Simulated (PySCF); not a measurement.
H3N. Atoms are numbered in the order given.

```xyz
4

N      0.0000     0.0000     0.1137
H     -0.8137    -0.4698    -0.2653
H      0.0000     0.9396    -0.2653
H      0.8137    -0.4698    -0.2653
```

The structure is a stationary point at PBE0-D3(BJ)/def2-TZVPD.

All values below come from PBE/def2-TZVPD run with PySCF.

Mulliken values depend strongly on the basis, most of all with diffuse functions as here. ESP charges are fitted to the potential on shells at 1.4 to 2.0 van der Waals radii. Atomic charges (e):

| atom | ESP fit | meta-Löwdin | Mulliken | IAO |
|---|---|---|---|---|
| N1 | -0.86 | -0.65 | -0.57 | -0.78 |
| H2 | 0.29 | 0.22 | 0.19 | 0.26 |
| H3 | 0.28 | 0.22 | 0.19 | 0.26 |
| H4 | 0.29 | 0.22 | 0.19 | 0.26 |
